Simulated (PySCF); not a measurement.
**The first ionisation energy along group 16**

Calculated with PySCF 2.14 from differences of total energies of unrestricted determinants, without spin-orbit coupling. Values in eV. The last column holds reference values (NIST; (s) semi-empirical, (t) theoretical, else measured). Unmarked ones compare directly (S terms, centres of terms, or small fine structure); those marked * lie between the lowest fine-structure levels and include a spin-orbit shift.

```csv
element,configurations,UHF,PBE0,MP2 (valence),SCS-MP2 (valence),CCSD (valence),CCSD(T) (valence),reference
"O (aug-cc-pVDZ, non-relativistic)",[He] 2s2 2p4 → [He] 2s2 2p3,12.057,13.852,13.095,13.115,13.120,13.148,13.608
"Se (aug-cc-pVDZ-PP with ECP10MDF, ECP)",[Ar] 3d10 4s2 4p4 → [Ar] 3d10 4s2 4p3,8.511,9.572,9.004,9.021,9.047,9.066,9.635
"Te (aug-cc-pVDZ-PP with ECP28MDF, ECP)",[Kr] 4d10 5s2 5p4 → [Kr] 4d10 5s2 5p3,7.702,8.695,8.121,8.134,8.166,8.183,8.749
"Po (aug-cc-pVDZ-PP with ECP60MDF, ECP)",[Xe] 4f14 5d10 6s2 6p4 → [Xe] 4f14 5d10 6s2 6p3,7.237,8.258,7.670,7.683,7.726,7.740,8.418 *
```

Fill in the row of S (aug-cc-pV(D+d)Z, non-relativistic) ([Ne] 3s2 3p4 → [Ne] 3s2 3p3).

UHF 9.230; PBE0 10.396; MP2 (valence) 9.776; SCS-MP2 (valence) 9.805; CCSD (valence) 9.806; CCSD(T) (valence) 9.830; reference 10.336 (eV).

For Po a determinant mixes LS terms or the coupling is close to jj, so these rows are model values.

"Valence" correlates the outer s and p shells and, in groups 3 to 12 and the f block, the outer d or f shell, open or full, or the next shell where the ion has no valence electron left; the wider scheme adds the next inner shell.
